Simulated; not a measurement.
Job for the program: R-PBE/def2-TZVPPD on C2H4 (SMILES C=C) with ghost functions, monomers drawn apart or pushed together. Files ending in .json are basis or fitting sets from the Basis Set Exchange.

Input:
```yaml
crystal:
  periodic: [false, false, false]
  atoms:
    - {symbol: C, position_ang: [0.24603906, 0.63662033, -0.02648911]}
    - {symbol: C, position_ang: [-0.24825794, -0.56693527, 0.22071300]}
    - {symbol: H, position_ang: [-0.38747042, 1.51424356, -0.07164536]}
    - {symbol: H, position_ang: [1.30483496, 0.79460612, -0.19279116]}
    - {symbol: H, position_ang: [0.38520569, -1.44428183, 0.26874276]}
    - {symbol: H, position_ang: [-1.30628034, -0.72486553, 0.39055192]}
basis:
  gaussian:
    orbitals: def2-TZVPPD.json
    ghost_atoms:
      - {symbol: C, position_ang: [0.34837112, 0.64535923, 4.42391701]}
      - {symbol: C, position_ang: [-0.34563085, -0.71049619, 4.34259775]}
      - {symbol: H, position_ang: [1.32053583, 0.56476718, 4.91476176]}
      - {symbol: H, position_ang: [-0.24803203, 1.36347060, 4.99062301]}
      - {symbol: H, position_ang: [0.51184499, 1.05941758, 3.42777327]}
      - {symbol: H, position_ang: [0.24922493, -1.42501017, 3.77059031]}
      - {symbol: H, position_ang: [-1.31732847, -0.62838880, 3.85187390]}
      - {symbol: H, position_ang: [-0.51038809, -1.13499146, 5.33517953]}
hamiltonian:
  xc: {name: PBE}
scf: {lower_state_search: off}
```

It printed:

```
WARN dft: RAYON_NUM_THREADS=1 ignored (pool sized by the plan → 1); use --threads N
Functional definition: PBE
these checks for a lower state are left out or cut short: stability, starts, cluster_reference, orbital_swaps, neighbouring_geometries, increment
integrals: 0.20 GiB planned
1208 factors; their error is unknown
mean field: 1.72 GiB planned
mean field evaluation 1: about -2128.1883 eV, gradient 5.7e1 eV
mean field evaluation 2: about -2116.4230 eV, gradient 8.4e1 eV
mean field evaluation 4: about -2136.1645 eV, gradient 9.3e-1 eV
mean field evaluation 8: about -2136.1677 eV, gradient 2.3e-2 eV
mean field evaluation 16: about -2136.1445 eV, gradient 3.9e-6 eV
mean field -2136.14452001 eV, -78.5018631795 hartree, gradient 4.0e-6 eV, S^2 0.000000; 0 other end points of the search recorded, 0 dependent functions left out
reference -2136.14456144 eV, -78.5018647021 hartree; 8, 8 occupied and 310, 310 virtual orbitals, 1208 factors
Total energy: -2136.14456144 eV, -78.5018647021 hartree
Checks for a lower state left out: stability, starts, cluster_reference, orbital_swaps, neighbouring_geometries, increment
```

Self-consistency was reached.

Cost: very roughly 2.3 core-seconds.
